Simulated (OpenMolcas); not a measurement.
# C3H3O (SMILES C=C[C]=O) at U-revPBE/6-311+G(d,p) (Cholesky decomposition, electric field -0.001 a.u., field axis z)

Aim: the vertical doublet–quartet gap of C3H3O at U-revPBE/6-311+G** (Cholesky decomposition, electric field -0.001 a.u., field axis z), from 2 runs. 

The calculation is run with OpenMolcas 26.06.

6 further runs of the same task are left out: 6 set aside as unsound or not needed.

### 1 Starting point

C3H3O: 7 atoms, total charge 0, spin state doublet. As SMILES, `C=C[C]=O`. Geometry: relaxed at GFN2-xTB.

Bond lengths: C1–C2 1.388 Å, C2–C3 1.328 Å, C3–O4 1.168 Å, C1–H5 1.071 Å, C1–H6 1.072 Å, C2–H7 1.084 Å. Angles: C1–C2–C3 127.1°, C2–C3–O4 178.1°, C1–C2–H7 118.9°, C3–C2–H7 113.9°, C2–C1–H5 120.0°, C2–C1–H6 121.2°, H5–C1–H6 118.8°.

### 2 The energy at U-revPBE/6-311+G(d,p) (Cholesky decomposition, electric field -0.001 a.u., field axis z)

File run.input:

```
* C3H3O Kohn-Sham DFT
&GATEWAY
BASLIB=$CurrDir
COORD
7
bohr
C     -1.15524627     1.63894057    -0.44312188
C      0.79925966    -0.10151609    -0.28179596
C      0.78945199    -2.27927427     0.96481857
O      0.84155174    -4.21291763     2.02839423
H     -0.91056453     3.34039328    -1.51089273
H     -2.92682672     1.31770603     0.48645330
H      2.56233634     0.29666810    -1.24383663
BASIS=6-311pGss
GROUP=NoSym
&SEWARD
LOW
&FFPT
DIPOLE
Z 0.001
&SCF
UHF
SPIN=2
KSDFT=revPBE
PRORBITALS=1 1
```

The basis set 6-311+G** is read from a file made from the Basis Set Exchange's data (not shown).

Run with:

```
$ export MOLCAS_MEM=1860
$ pymolcas run.input > run.log
```

What it wrote:

```text
--- Start Module: gateway ---
[...]
--- Stop Module: gateway /rc=_RC_ALL_IS_WELL_ ---
[...]
      Basis functions          106
[...]
--- Start Module: ffpt ---
[...]
--- Stop Module: ffpt /rc=_RC_ALL_IS_WELL_ ---
--- Start Module: scf ---
[...]
       Convergence after  17 Iterations
[...]
::    Total KS-DFT energy                            -191.2715121007
[...]
      Total spin, S                                     0.5033149663
[...]
      Total electronic charge=   29.000000
      Total            charge=   -0.000000
[...]
      Dipole Moment (debye):
      Origin of the operator (angstrom)=    0.1671   -0.6857    0.3178
                   X=  4.6202E-01               Y=  8.5128E-01               Z= -7.3935E-01           Total=  1.2185E+00
      Quadrupole Moment (debye*angstrom):
[...]
--- Stop Module: scf /rc=_RC_ALL_IS_WELL_ ---
[...]
```

It took 14 s on 1 thread of Arm Neoverse V2, shared host; peak memory 0.25 GiB.

### 3 The quartet at the same level

File run.input:

```
>>> EXPORT MOLCAS_PRINT=2

&gateway
  baslib=$CurrDir
  coord
  7
  bohr
  C     -1.15524627     1.63894057    -0.44312188
  C      0.79925966    -0.10151609    -0.28179596
  C      0.78945199    -2.27927427     0.96481857
  O      0.84155174    -4.21291763     2.02839423
  H     -0.91056453     3.34039328    -1.51089273
  H     -2.92682672     1.31770603     0.48645330
  H      2.56233634     0.29666810    -1.24383663
  basis=6-311pGss
  group=NoSym

&seward
  low

&ffpt
  dipole
  Z 0.001

&scf
  uhf
  spin=4
  ksdft=revPBE
  prorbitals=1 1
```

The basis set 6-311+G** is read from a file made from the Basis Set Exchange's data (not shown).

Run with:

```
$ export MOLCAS_MEM=1860
$ pymolcas run.input > run.log
```

What it wrote:

```text
--- Start Module: gateway ---
[...]
--- Stop Module: gateway /rc=_RC_ALL_IS_WELL_ ---
[...]
      Basis functions          106
[...]
--- Start Module: ffpt ---
[...]
--- Stop Module: ffpt /rc=_RC_ALL_IS_WELL_ ---
--- Start Module: scf ---
[...]
       Convergence after  25 Iterations
[...]
::    Total KS-DFT energy                            -191.1039431404
[...]
      Total spin, S                                     1.5016752400
[...]
      Total electronic charge=   29.000000
      Total            charge=   -0.000000
[...]
      Dipole Moment (debye):
      Origin of the operator (angstrom)=    0.1671   -0.6857    0.3178
                   X= -1.8478E-01               Y=  2.1541E+00               Z= -1.2079E+00           Total=  2.4765E+00
      Quadrupole Moment (debye*angstrom):
[...]
--- Stop Module: scf /rc=_RC_ALL_IS_WELL_ ---
[...]
```

Run time: 19 s. Hardware: 1 thread of Arm Neoverse V2, shared host; peak memory 0.25 GiB.

### 4 What came out

Level: U-revPBE/6-311+G** (Cholesky decomposition, electric field -0.001 a.u., field axis z).

```
                                        quantity          value
                           doublet: total energy  -191.27151 Eh
                          doublet: dipole moment         1.22 D
                                   doublet: ⟨S²⟩          0.757
                           quartet: total energy  -191.10394 Eh
                          quartet: dipole moment         2.48 D
                                   quartet: ⟨S²⟩          3.757
vertical energy of the quartet above the doublet       4.560 eV
```

In words: At this shape the quartet lies 4.56 eV (105 kcal/mol) above the doublet. Mulliken charges (doublet) run from -0.45 on C1 to +0.18 on H7; in a basis this large or diffuse they mean little. Mulliken charges (quartet) run from -0.56 on C3 to +0.57 on C2; in a basis this large or diffuse they mean little.
